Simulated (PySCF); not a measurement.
CHF₃, triplet, at the geometry of the source list (a higher spin typed on purpose: for a closed-shell molecule this is an excited state) (in this run its highest filled SCF level lies above zero, so its values depend strongly on the basis, on diffuse functions most of all); PySCF with HF/STO-3G.

A correct input:

The PySCF input:
```python
from pyscf import gto, scf

mol = gto.Mole()
mol.atom = '''
F 
C  1 1.328080
F  2 1.328033 1 108.402056
F  2 1.328141 3 108.405469 1 117.472967
H  2 1.103713 3 110.525529 1 -121.265141
'''
mol.basis = 'sto-3g'
mol.charge = 0
mol.spin = 2
mol.verbose = 4
mol.build()

mf = scf.UHF(mol)
mf.kernel()
mf.analyze()
```

It converges to -331.44054 Eh.

Edit:
```diff
 F  2 1.328033 1 108.402056
-F  2 1.328141 3 108.405469 1 117.472967
+F  5 1.328141 3 108.405469 1 117.472967
 H  2 1.103713 3 110.525529 1 -121.265141
```

Q: What does the program do after this edit?

A: Row 4 of the Z-matrix refers to an atom that comes later. The program stops before any SCF cycle: `IndexError: list index out of range`.

Edit:
```diff
 '''
-mol.basis = 'sto-3g'
+mol.basis = 'sto-g3'
 mol.charge = 0
```

Q: What does the program do after this edit?

A: The basis name is misspelt as sto-g3. The program stops before any SCF cycle: `pyscf.lib.exceptions.BasisNotFoundError: sto-g3`.

Edit:
```diff
 F  2 1.328033 1 108.402056
-F  2 1.328141 3 108.405469 1 117.472967
+F  2 108.405469 3 1.328141 1 117.472967
 H  2 1.103713 3 110.525529 1 -121.265141
```

Q: What does the program do after this edit?

A: Distance and angle are swapped in row 4. The run ends without an error, but with the wrong result: -331.98497 Eh against -331.44054 Eh for the correct input (-341.6 kcal/mol). Signs: nuclear repulsion 71.67 Eh in place of 134.25 Eh; <S^2> 2.00 in place of 2.05.
